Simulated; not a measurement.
Input (PBE0/6-31G*):

Input:
```yaml
crystal:
  periodic: [false, false, false]
  atoms:
    - {symbol: C, position_ang: [-0.30533261, -1.70728978, 0.02202826]}
    - {symbol: C, position_ang: [0.49586612, -0.60667486, -0.00020802]}
    - {symbol: C, position_ang: [-0.03560035, 0.72219420, -0.00712747]}
    - {symbol: H, position_ang: [0.36628103, -2.59455723, 0.02243663]}
    - {symbol: H, position_ang: [1.59772456, -0.59297275, -0.01500254]}
    - {symbol: N, position_ang: [-0.41337207, 1.81973609, -0.01365582]}
basis:
  gaussian:
    orbitals: 6-31G*
hamiltonian:
  xc: {name: PBE0}
total_charge: -1
```

Output:

```
Functional definition: PBE0
integrals: 0.02 GiB planned
787 factors; their error is unknown
mean field: 0.16 GiB planned
mean field evaluation 1: about -4622.2062 eV, gradient 3.6e1 eV
mean field evaluation 2: about -4616.0664 eV, gradient 6.5e1 eV
mean field evaluation 4: about -4625.2021 eV, gradient 4.7e0 eV
mean field evaluation 8: about -4625.2528 eV, gradient 6.1e-2 eV
mean field evaluation 16: about -4625.2434 eV, gradient 2.2e-5 eV
mean field -4625.24336263 eV, -169.9745584740 hartree, gradient 2.2e-5 eV, S^2 0.000000; 0 other end points of the search recorded, 0 dependent functions left out
reference -4625.24337987 eV, -169.9745591077 hartree; 14, 14 occupied and 50, 50 virtual orbitals, 787 factors
Total energy: -4625.24337987 eV, -169.9745591077 hartree
```

It need not be the lowest isomer of its formula. Whether it binds its extra electron was not tested at this geometry.
